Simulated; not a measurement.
in.yaml

```yaml
crystal:
  periodic: [false, false, false]
  atoms:
    - {symbol: Si, position_ang: [0.000000, 0.000000, 0.000000]}
    - {symbol: C, position_ang: [0.000000, 0.000000, 2.579000]}
basis:
  gaussian: {orbitals: aug-cc-pVTZ}
total_charge: 1
magnetization: {spin_polarized: false, initial_magnetization: 1}
correlation: {method: fci, electrons: all}
```

```sh
$ dft run in.yaml --threads 1 --pin off --events-out ev --progress --plain --max-ram 2393MiB
```

(1) How does this run end?

Answers

(1) Out of memory. The input was made wrong on purpose (too large for memory), so the run isn't a sound calculation of what was asked.
```
1079 factors; integrals over basis functions are off by at most 1.8e-7 eV
mean field evaluation 1: about -8875.0127 eV, gradient 2.1e1 eV
mean field evaluation 2: about -8875.0492 eV, gradient 2.1e1 eV
mean field evaluation 4: about -8876.8102 eV, gradient 9.6e0 eV
mean field evaluation 8: about -8877.6191 eV, gradient 7.6e-1 eV
mean field evaluation 16: about -8877.6291 eV, gradient 2.2e-6 eV
mean field evaluation 32: about -8877.1016 eV, gradient 4.4e-6 eV
mean field evaluation 64: about -8875.9411 eV, gradient 4.3e-1 eV
mean field evaluation 96: about -8871.6062 eV, gradient 2.6e1 eV
mean field evaluation 128: about -8875.9411 eV, gradient 4.3e-1 eV
mean field evaluation 160: about -8875.8500 eV, gradient 8.0e-1 eV
mean field -8877.62906489 eV, -326.2468506618 hartree, gradient 2.4e-6 eV, S^2 0.750000; 12 other end points of the search recorded, 0 dependent functions left out
mean field evaluation 192: about -8877.4604 eV, gradient 2.4e0 eV
mean field evaluation 224: about -8878.8525 eV, gradient 7.3e-4 eV
unrestricted determinant -8878.85248753 eV, -326.2918106144 hartree, S^2 1.8045
reference -8877.62906489 eV, -326.2468506618 hartree; 10, 9 occupied and 86, 87 virtual orbitals, 1079 factors
Error: with its determinants' occupation strings, the run needs 824577.87 GiB of memory, and 2.33 GiB are given
refused for memory
```

Run time: the calculation behind this (2 atoms in its input) lasted 12 s of wall time on one thread of AMD EPYC 7R43. The host was shared, so the time is rough. The program was a development build.
